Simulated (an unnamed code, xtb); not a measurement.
# Loss of HF: C3H6F2 → C3H5F + HF

Species: C3H6F2 (1,3-difluoropropane) `FCCCF`, singlet; C3H5F (allyl fluoride) `C=CCF`, singlet; HF (hydrogen fluoride), singlet. 

Shapes, held fixed at every level: PBE0-D4/def2-TZVP. Flexible molecules stand in one conformer, not always the lowest. Programs: unnamed code, xtb 6.7.1. Electronic energies: no zero-point or thermal term.

```
               level                    kind  ΔE (kJ/mol)  less CCSD(T)/CBS estimate core time (sum over the molecules)
            GFN0-xTB          semi-empirical        +96.6                      +38.8                                  –
       HF/def2-TZVPP            Hartree–Fock        +61.9                       +4.1                                  –
   PBE-D4/def2-TZVPP                     GGA        +71.6                      +13.8                               10 s
r2SCAN-D4/def2-TZVPP                meta-GGA        +77.3                      +19.5                               18 s
 B3LYP-D4/def2-TZVPP           global hybrid        +63.5                       +5.7                               16 s
  wB97M-V/def2-TZVPP  range-separated hybrid        +72.9                      +15.1                               38 s
  wB97X-V/def2-TZVPP  range-separated hybrid        +84.8                      +27.0                               27 s
      MP2/def2-TZVPP     perturbation theory        +59.9                       +2.1                                  –
CCSD(T)/CBS estimate   coupled cluster or CI        +57.8                        0.0                            9.9 min
```

The highest level, CCSD(T)/CBS estimate, gives ΔE = +57.8 kJ/mol; the levels span +57.8 to +96.6. The column of differences is taken from that level and isn't an error. No measured value is set beside it here. The CBS estimate extrapolates MP2 from def2-TZVPP and def2-QZVPP and adds CCSD(T) − MP2 in the triple-zeta set, cores frozen. Core time is wall time times threads, on shared x86 and Arm servers, and rough.

Timing: runs on various AMD EPYC, Arm Neoverse and Intel Xeon processors (where recorded). For example: CCSD(T)/def2-TZVPP single point in the unnamed code (3 runs, 2 to 11 atoms), 0.25 s to 2.8 min each on 2 to 4 threads. The times give a sense of scale, and aren't a controlled comparison. Some hosts were shared with other jobs. The unnamed code was a development build.
